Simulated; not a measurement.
`N/C=C(\O)F` + NH₃ → `N/C=C(\N)F` + H₂O  (substitution at a C–O bond)

Program: an electronic-structure code. Geometries: PBE0-D4/def2-TZVP. ΔE: electronic, gas phase. CBS: MP2 limit from def2 TZ/QZ plus the TZ coupled-cluster correction, frozen cores. This one scheme is used for every species. Double bonds are as drawn, so ΔE can hold a change between cis and trans. DFT in def2-TZVPP. B3LYP here is the variant with VWN-RPA as its local correlation; programs differ in this. One conformer a species, not always the lowest.

Q: Is it downhill or uphill in electronic energy at CCSD(T)/CBS, and by how much? (Estimate.)

A: The calculation gave: Downhill: ΔE = -0.22 eV.

Q: What do these levels give: B3LYP-D4, r2SCAN, B3LYP, HF/def2-TZVPP, MP2/def2-QZVPP, HF/CBS(def2)? (Estimate.)

A: The calculation gave: B3LYP-D4 -0.18, r2SCAN -0.15, B3LYP -0.15, HF/def2-TZVPP -0.12, MP2/def2-QZVPP -0.24, HF/CBS(def2) -0.12 eV.

Largest T1 diagnostic among the species: 0.012.

In def2-TZVPP, CCSD(T) changes the Hartree–Fock value by −0.07 eV (the triples alone add −0.01 eV) and MP2 changes it by −0.10 eV.

Wall-clock times of runs on species here (3 to 10 atoms): PBE0-D4/def2-TZVPP single point (4 runs), 0.2 to 1.6 s each; CCSD(T)/def2-TZVPP single point (4 runs), 0.3 to 80 s each. They ran on 2 to 4 threads of AMD EPYC 7R13 or Arm Neoverse V2 (where recorded). Some hosts were shared, so the times are rough. The program was a development build.
